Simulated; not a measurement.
Energy profile

The step: C₃H₆O₂ (CCOC=O) → CH₂O₂ ([O][CH][OH]) + C₂H₄ (C=C); bonds formed: O1–H9; bonds broken: O4–C5, C8–H9 (atoms numbered as in the saddle structure below).

```json
{"atom": "O1", "x (Å)": "-0.5914", "y (Å)": "-1.6414", "z (Å)": "-0.3091"}
{"atom": "C2", "x (Å)": "-0.2519", "y (Å)": "-1.0579", "z (Å)": "-1.3741"}
{"atom": "H3", "x (Å)": "-0.0731", "y (Å)": "-1.6913", "z (Å)": "-2.2630"}
{"atom": "O4", "x (Å)": "-0.0885", "y (Å)": "0.1736", "z (Å)": "-1.5023"}
{"atom": "C5", "x (Å)": "0.2306", "y (Å)": "1.1304", "z (Å)": "0.1822"}
{"atom": "H6", "x (Å)": "1.1945", "y (Å)": "1.4066", "z (Å)": "-0.2258"}
{"atom": "H7", "x (Å)": "-0.5763", "y (Å)": "1.8066", "z (Å)": "-0.0682"}
{"atom": "C8", "x (Å)": "0.1284", "y (Å)": "0.2815", "z (Å)": "1.2832"}
{"atom": "H9", "x (Å)": "-0.3008", "y (Å)": "-0.7769", "z (Å)": "0.5781"}
{"atom": "H10", "x (Å)": "1.0471", "y (Å)": "-0.0576", "z (Å)": "1.7509"}
{"atom": "H11", "x (Å)": "-0.7186", "y (Å)": "0.4263", "z (Å)": "1.9483"}
```

Electronic energies by CCSD(T) at an estimated basis limit (MP2 extrapolated from triple and quadruple zeta, plus CCSD(T) − MP2 in triple zeta), on PBE0-D4/def2-TZVP structures; C3H6O2, singlet; no counterpoise correction. Basis: def2-TZVPP and def2-QZVPP; cores frozen in the correlated methods. Extrapolation: Hartree–Fock as exp(−7.88 √X), correlation as X^−2.97.

Give the profile in kJ/mol, counted from the start structure. (To be estimated.)

Computed:
```json
{"point": "start structure", "kJ/mol": "0.0"}
{"point": "saddle", "kJ/mol": "226.6"}
{"point": "end structure", "kJ/mol": "58.6"}
{"point": "separated: CH2O2 (linked as [O][CH][OH]; O1, C2, H3, O4, H9; singlet) + C2H4 (linked as [CH2][CH2]; C5, H6, H7, C8, H10, H11; singlet)", "kJ/mol": "76.8"}
```

No T1 diagnostic of these runs exceeds 0.022.

For scale, one of the runs: CCSD(T)/def2-TZVPP, 239 basis functions, launched by `dft run in.yaml --threads 4 --pin off --events-out ev --progress --plain --max-ram 9574MiB`. The run took 120 s on 4 CPU threads of a Oxide Virtual Turin-like (shared host), with 5 GiB of host memory at its peak.
